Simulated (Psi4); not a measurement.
**SF (Monosulfur monofluoride) at UBLYP/cc-pVTZ**

What is the energy change on altering one bond length of SF (Monosulfur monofluoride) at UBLYP/cc-pVTZ? 

The calculation is run with Psi4 1.11.

11 further runs of the same task are left out: 11 that didn't finish.

**1. The molecule**

SF: 2 atoms, total charge 0, spin state doublet. As SMILES, `F[S]`. The shape is that of a PBE0-D4/def2-TZVP optimisation.

Bond lengths: F1–S2 1.594 Å.

**2. A single-point energy at UBLYP/cc-pVTZ**

Input file fs.xyz:

```xyz
2
FS
F      0.000000     0.000000     0.016120
S      0.000000     0.000000     1.610410
```

Input file job.py:

```python
import psi4

psi4.set_memory(2200000000)
psi4.set_num_threads(1)
psi4.core.set_output_file('fs.out', False)

with open('fs.xyz') as f:
    atoms = ''.join(f.readlines()[2:])
geom = psi4.geometry('0 2\n' + atoms + 'symmetry c1\nno_reorient\nno_com')

psi4.set_options({
    'reference': 'uks',
    'puream': True,
    'e_convergence': 1e-09,
    'd_convergence': 1e-08,
    'scf_type': 'pk',
    'dft_radial_points': 99,
    'dft_spherical_points': 590,
    'maxiter': 100,
})

e_tot, wfn = psi4.energy('blyp/cc-pVTZ', return_wfn=True)
psi4.oeprop(wfn, 'WIBERG_LOWDIN_INDICES', 'DIPOLE', 'MAYER_INDICES', title='BLYP')
print(f'total energy {e_tot:.8f} hartree = {e_tot * 27.211386:.5f} eV')
```

Run with:

```bash
$ python job.py
```

fs.out:

```text
[...]
  Running in c1 symmetry.
[...]
  Nuclear repulsion =   47.796522801046237
[...]
  Multiplicity = 2
[...]
  Nalpha       = 13
  Nbeta        = 12
[...]
    Number of basis functions: 64
[...]
   @UKS iter   1:  -497.98007298469855   -1.52503e-01   5.54846e-03 DIIS/ADIIS
[...]
   @UKS iter  11:  -498.01677388637609   -2.27374e-12   5.29358e-09 DIIS
[...]
   @S^2 Observed:                7.526364039E-01
[...]
    Orbital Energies [Eh]
    ---------------------
    Alpha Occupied:
       1A    -88.228149     2A    -24.334990     3A     -7.752619
       4A     -5.787944     5A     -5.786081     6A     -5.768449
       7A     -1.142545     8A     -0.654553     9A     -0.453050
      10A     -0.436888    11A     -0.419007    12A     -0.256070
      13A     -0.217244
    Alpha Virtual:
      14A     -0.089333    15A      0.233918    16A      0.253161
      17A      0.257278    18A      0.267064    19A      0.291029
      20A      0.292005    21A      0.326277    22A      0.354321
      23A      0.457458    24A      0.715547    25A      0.743044
[...]
  @UKS Final Energy:  -498.01677388637609
   => Energetics <=
    Nuclear Repulsion Energy =             47.7965228010462369
    One-Electron Energy =                -783.7621630718297183
    Two-Electron Energy =                 274.0308149285747277
    DFT Exchange-Correlation Energy =     -36.0819485441672967
    Empirical Dispersion Energy =           0.0000000000000000
    VV10 Nonlocal Energy =                  0.0000000000000000
    Total Energy =                       -498.0167738863760860
[...]
 Multipole Moments:
 ------------------------------------------------------------------------------------
     Multipole            Electronic (a.u.)      Nuclear  (a.u.)        Total (a.u.)
 ------------------------------------------------------------------------------------
 L = 1.  Multiply by 2.5417464519 to convert [e a0] to [Debye]
 Dipole X            :          0.0000000            0.0000000            0.0000000
 Dipole Y            :         -0.0000000            0.0000000           -0.0000000
 Dipole Z            :        -48.7168461           48.9659031            0.2490570
 Magnitude           :                                                    0.2490570
[...]
```

On the terminal:

```text
total energy -498.01677389 hartree = -13551.72667 eV
```

Wall time 18 s (1 thread of Intel Xeon at 2.50GHz (Skylake/Cascade Lake), shared host); peak memory 0.63 GiB.

**3. The distorted shape**

Input file job.dat:

```
memory 2200 mb

molecule geom {
  0 2
  F      0.00000000     0.00000000    -3.58479156
  S      0.00000000     0.00000000     3.04323385
  units au
  symmetry c1
  no_reorient
  no_com
}

set basis cc-pVTZ
set reference uks
set puream true
set e_convergence 1e-09
set d_convergence 1e-08
set scf_type pk
set dft_radial_points 99
set dft_spherical_points 590
set maxiter 100

e, wfn = energy('blyp', return_wfn=True)
```

Run with:

```bash
$ psi4 job.dat job.out -n 1
```

job.out:

```text
[...]
  Running in c1 symmetry.
[...]
  Nuclear repulsion =   21.725927571542005
[...]
  Multiplicity = 2
[...]
  Nalpha       = 13
  Nbeta        = 12
[...]
    Number of basis functions: 64
[...]
   @UKS iter   1:  -497.49265328492226   -7.25851e-02   1.19664e-02 ADIIS/DIIS
[...]
   @UKS iter  79:  -497.88879110400444   -9.43601e-12   4.53943e-09 DIIS
[...]
   @S^2 Observed:                1.754573344E+00
[...]
    Orbital Energies [Eh]
    ---------------------
    Alpha Occupied:
       1A    -88.256764     2A    -24.247161     3A     -7.781435
       4A     -5.816542     5A     -5.816542     6A     -5.798874
       7A     -0.956015     8A     -0.688977     9A     -0.325284
      10A     -0.325284    11A     -0.283959    12A     -0.283959
      13A     -0.282313
    Alpha Virtual:
      14A     -0.258558    15A      0.219870    16A      0.219870
      17A      0.234215    18A      0.234215    19A      0.241892
      20A      0.251644    21A      0.266294    22A      0.266294
      23A      0.274761    24A      0.719151    25A      0.719151
[...]
  @UKS Final Energy:  -497.88879110400444
   => Energetics <=
    Nuclear Repulsion Energy =             21.7259275715420053
    One-Electron Energy =                -732.1033445828438744
    Two-Electron Energy =                 248.4582703910434134
    DFT Exchange-Correlation Energy =     -35.9696444837459524
    Empirical Dispersion Energy =           0.0000000000000000
    VV10 Nonlocal Energy =                  0.0000000000000000
    Total Energy =                       -497.8887911040044401
[...]
 Multipole Moments:
 ------------------------------------------------------------------------------------
     Multipole            Electronic (a.u.)      Nuclear  (a.u.)        Total (a.u.)
 ------------------------------------------------------------------------------------
 L = 1.  Multiply by 2.5417464519 to convert [e a0] to [Debye]
 Dipole X            :         -0.0000000            0.0000000           -0.0000000
 Dipole Y            :         -0.0000000            0.0000000           -0.0000000
 Dipole Z            :        -15.1777935           16.4286176            1.2508241
 Magnitude           :                                                    1.2508241
[...]
```

Run time: 56 s. Hardware: 1 thread of Intel Xeon at 2.50GHz (Skylake/Cascade Lake), shared host; peak memory 0.59 GiB.

**4. What came out**

At UBLYP/cc-pVTZ:

| quantity | value |
| --- | --- |
| first shape: total energy | -498.01677 Eh |
| first shape: dipole moment | 0.63 D |
| first shape: HOMO energy (highest over α and β) | -5.64 eV |
| first shape: LUMO energy (lowest over α and β) | -5.41 eV |
| first shape: ⟨S²⟩ | 0.753 |
| distorted shape: total energy | -497.88879 Eh |
| distorted shape: dipole moment | 3.18 D |
| distorted shape: HOMO energy (highest over α and β) | -7.24 eV |
| distorted shape: LUMO energy (lowest over α and β) | -7.04 eV |
| distorted shape: ⟨S²⟩ | 1.755 |
| energy change with the F1–S2 bond stretched from 1.594 to 3.507 Å | 3.483 eV |

With the F1–S2 bond stretched from 1.594 to 3.507 Å the energy rises by 3.48 eV (336 kJ/mol). The first shape isn't relaxed at this level, so the change isn't measured from a minimum. ⟨S²⟩ (distorted shape) is 1.75 where a pure doublet has 0.75: the reference is spin-contaminated.
